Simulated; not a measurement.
PBE against CCSD(T) for CH2. Each level is taken at its own relaxed geometries (where no basis is named, def2-TZVP; correlated levels with the program's default frozen cores; DFT functionals carry a dispersion term only where D3 is named; B3LYP without a tag has the VWN-RPA local term).

The structure compared is the lowest at CCSD(T) among those that both levels reach and that pass the checks made (modes over 15 cm⁻¹, clear bonding, no singlet with degenerate open orbitals and, where defined, T1 under 0.022 for singlets or 0.03 for open shells and <S²> within 0.1 of the pure value). Its geometry at CCSD(T):

```xyz
3

C     -0.0018     0.2830    -0.0143
H     -0.9923    -0.1484    -0.0076
H      0.9940    -0.1346     0.0219
```
Charge 0, spin multiplicity 3.

```csv
quantity,B3LYP/6-31G*,PBE,r2SCAN,r2SCANh,B3LYP (VWN5),PBE0,MP2,CCSD(T),PBE − CCSD(T)
mean C–H bond of the triplet (Å),1.082,1.086,1.079,1.077,1.079,1.079,1.076,1.080,+0.006
highest mode of the triplet (cm⁻¹),3382,3310,3369,3390,3362,3389,3435,3364,-54
harmonic zero-point energy of the triplet (kcal/mol),10.93,10.56,10.82,10.89,10.78,10.86,11.11,10.86,-0.30
```

Open shells are unrestricted. CCSD(T) started from a stationary point reached with r2SCANh/def2-TZVP; MP2 started from a stationary point reached with r2SCANh/def2-TZVP. Only some starts were tried; other isomers or loose complexes may lie lower. Multiplicity 1 is left out (<S²> = 0.789 at PBE). Modes are matched by rank, not by symmetry. The multiplicity alone is fixed; the levels may sit in different spatial states. 

CCSD(T) is a level with limits of its own, so these are differences from it and not errors. Differences are taken before rounding.
Like structures have the same bonds, angles within 12° and torsions within 30°; open shells and d-metal species must also agree within 0.045 Å and 12 % in the top mode, and such a diatomic may not be both longer by over 0.015 Å and stiffer by over 3 % at one level, to screen out the grossest mismatches of electronic state.
Bonds are judged by distance (1.2 times the sum of covalent radii, 1.32 for bridging hydrogen, 1.5 where pieces are held stiffly; atoms across a flat four-ring of two O, N, S or halogen bridges, and doubly bridged s-block atoms, are not joined).
